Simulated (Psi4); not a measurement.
**C3H6O (allyl alcohol) at wB97X-V/cc-pVDZ**

Aim: the vertical singlet–triplet gap of C3H6O (allyl alcohol) at wB97X-V/cc-pVDZ, from 2 runs. 

Program for the calculation: Psi4 1.11.

## (1) The molecule

The species is C3H6O (10 atoms), meant as a singlet with charge 0. As SMILES, `C=CCO`. Geometry: relaxed at PBE0-D4/def2-TZVP. This is one conformer, not always the lowest.

Bond lengths: C1–C2 1.326 Å, C2–C3 1.492 Å, C3–O4 1.415 Å, C1–H5 1.086 Å, C1–H6 1.084 Å, C2–H7 1.088 Å, C3–H8 1.099 Å, C3–H9 1.094 Å, O4–H10 0.961 Å. Some angles: C1–C2–C3 124.1°, C2–C3–O4 112.1°, C1–C2–H7 120.2°, C3–C2–H7 115.7°, C2–C1–H5 121.2°, C2–C1–H6 121.9°, C2–C3–H8 109.9°, C2–C3–H9 110.3°, O4–C3–H8 111.5°, O4–C3–H9 105.3°.

## (2) A single-point energy at wB97X-V/cc-pVDZ

The input, job.dat:

```
memory 2200 MB

molecule {
  C
  C 1 1.325638
  C 2 1.492104 1 124.08051
  O 3 1.415285 2 112.14133 1 122.83752
  H 1 1.086174 2 121.1993 3 0.82556
  H 1 1.083904 5 116.93572 2 -179.43807
  H 2 1.088034 1 120.22077 6 -1.07035
  H 3 1.098678 4 111.50331 2 123.70064
  H 3 1.093997 8 107.4994 4 -114.98059
  H 4 0.961193 3 107.66549 9 -175.65266
  symmetry c1
}

set basis cc-pVDZ
set puream true
set e_convergence 1e-09
set d_convergence 1e-08
set scf_type pk
set dft_radial_points 99
set dft_spherical_points 590

result, w = energy('wb97x-v', return_wfn=True)
```

Run with:

```console
$ psi4 -i job.dat -o job.out -n 1
```

job.out:

```text
[...]
  Running in c1 symmetry.
[...]
  Nuclear repulsion =  117.210426293818273
[...]
  Multiplicity = 1
[...]
  Nalpha       = 16
  Nbeta        = 16
[...]
    Number of basis functions: 86
[...]
   @RKS iter   1:  -192.91491224894082   -6.03014e-01   6.28575e-03 DIIS/ADIIS
[...]
   @RKS iter  12:  -193.06255996592228   -1.27898e-12   5.48030e-09 DIIS
[...]
    Orbital Energies [Eh]
    ---------------------
    Doubly Occupied:
       1A    -19.217386     2A    -10.326032     3A    -10.286264
       4A    -10.284297     5A     -1.147780     6A     -0.919789
       7A     -0.802324     8A     -0.687291     9A     -0.627303
      10A     -0.554568    11A     -0.552540    12A     -0.535654
      13A     -0.470013    14A     -0.429041    15A     -0.385520
      16A     -0.362177
[...]
  @RKS Final Energy:  -193.06255996592228
   => Energetics <=
    Nuclear Repulsion Energy =            117.2104262938182728
    One-Electron Energy =                -492.9936098350502220
    Two-Electron Energy =                 201.2693026883866310
    DFT Exchange-Correlation Energy =     -18.6757157655427619
    Empirical Dispersion Energy =           0.0000000000000000
    VV10 Nonlocal Energy =                  0.1270366524657995
    Total Energy =                       -193.0625599659222758
[...]
 Multipole Moments:
 ------------------------------------------------------------------------------------
     Multipole            Electronic (a.u.)      Nuclear  (a.u.)        Total (a.u.)
 ------------------------------------------------------------------------------------
 L = 1.  Multiply by 2.5417464519 to convert [e a0] to [Debye]
 Dipole X            :          0.9397072           -0.8684844            0.0712228
 Dipole Y            :         -0.2746030            0.3578813            0.0832783
 Dipole Z            :          1.8584162           -2.4099705           -0.5515543
 Magnitude           :                                                    0.5623345
[...]
```

Run time: 2.5 min. Hardware: 1 thread of Intel Xeon 6975P-C (Granite Rapids), shared host; peak memory 1.1 GiB.

## (3) The triplet, same level

The input, run.py:

```python
import numpy as np
from ase.calculators.psi4 import Psi4
from ase import Atoms

a = Atoms(['C', 'C', 'C', 'O', 'H', 'H', 'H', 'H', 'H', 'H'], positions=[
    [-1.094380, 0.947500, 0.566230],
    [0.141810, 0.497060, 0.404200],
    [0.475240, -0.869750, -0.092820],
    [1.288940, -0.832690, -1.250210],
    [-1.954550, 0.320230, 0.350790],
    [-1.295520, 1.949720, 0.926710],
    [0.991940, 1.141760, 0.617410],
    [-0.447940, -1.439200, -0.267630],
    [1.060330, -1.413160, 0.654980],
    [0.834130, -0.301460, -1.909630],
])
calc = Psi4(atoms=a, method='wb97x-v', basis='cc-pVDZ', memory='2200MB', num_threads=1, charge=0, multiplicity=3, label='psi4-calc', reference='uks')
calc.psi4.set_options({'puream': True, 'e_convergence': 1e-09, 'd_convergence': 1e-08, 'scf_type': 'pk', 'dft_radial_points': 99, 'dft_spherical_points': 590, 'maxiter': 100})
a.calc = calc

print(f'energy: {a.get_potential_energy():.6f} eV')
```

Run with:

```console
$ python run.py
```

psi4-calc.dat:

```text
[...]
  Running in c1 symmetry.
[...]
  Nuclear repulsion =  117.210421653679845
[...]
  Multiplicity = 3
[...]
  Nalpha       = 17
  Nbeta        = 15
[...]
    Number of basis functions: 86
[...]
   @UKS iter   1:  -192.60448012834075   -2.92582e-01   7.02978e-03 DIIS/ADIIS
[...]
   @UKS iter  19:  -192.89199428855645   -3.24007e-12   4.07696e-09 DIIS
[...]
   @S^2 Observed:                2.005985799E+00
[...]
    Orbital Energies [Eh]
    ---------------------
    Alpha Occupied:
       1A    -19.216785     2A    -10.325554     3A    -10.284479
       4A    -10.279534     5A     -1.148695     6A     -0.948965
       7A     -0.811282     8A     -0.699007     9A     -0.631410
      10A     -0.562084    11A     -0.560900    12A     -0.544990
      13A     -0.473559    14A     -0.443065    15A     -0.432294
      16A     -0.375844    17A     -0.199533
    Alpha Virtual:
      18A      0.157782    19A      0.174359    20A      0.180401
      21A      0.200407    22A      0.239487    23A      0.246047
      24A      0.308690    25A      0.352476    26A      0.438938
[...]
  @UKS Final Energy:  -192.89199428855645
   => Energetics <=
    Nuclear Repulsion Energy =            117.2104216536798447
    One-Electron Energy =                -492.7661690873098905
    Two-Electron Energy =                 201.2458974701021077
    DFT Exchange-Correlation Energy =     -18.7092811620575432
    Empirical Dispersion Energy =           0.0000000000000000
    VV10 Nonlocal Energy =                  0.1271368370290256
    Total Energy =                       -192.8919942885564467
[...]
 Multipole Moments:
 ------------------------------------------------------------------------------------
     Multipole            Electronic (a.u.)      Nuclear  (a.u.)        Total (a.u.)
 ------------------------------------------------------------------------------------
 L = 1.  Multiply by 2.5417464519 to convert [e a0] to [Debye]
 Dipole X            :          1.6309846           -2.1194046           -0.4884200
 Dipole Y            :         -0.5482079            0.8353505            0.2871426
 Dipole Z            :         -1.1867802            1.2249965            0.0382162
 Magnitude           :                                                    0.5678604
[...]
```

On the terminal:

```text
energy: -5248.858518 eV
```

Wall time 3.9 min (1 thread of Intel Xeon 6975P-C (Granite Rapids), shared host); peak memory 1.1 GiB.

## (4) Outcome

Level: wB97X-V/cc-pVDZ.

| quantity | value |
| --- | --- |
| singlet: total energy | -193.06256 Eh |
| singlet: dipole moment | 1.43 D |
| singlet: HOMO energy | -9.86 eV |
| singlet: LUMO energy | 2.58 eV |
| singlet: HOMO–LUMO gap | 12.43 eV |
| triplet: total energy | -192.89199 Eh |
| triplet: dipole moment | 1.44 D |
| triplet: HOMO energy (highest over α and β) | -5.43 eV |
| triplet: LUMO energy (lowest over α and β) | -1.99 eV |
| triplet: ⟨S²⟩ | 2.006 |
| vertical energy of the triplet above the singlet | 4.641 eV |

**Reading.** At this shape the triplet lies 4.64 eV (107 kcal/mol) above the singlet.
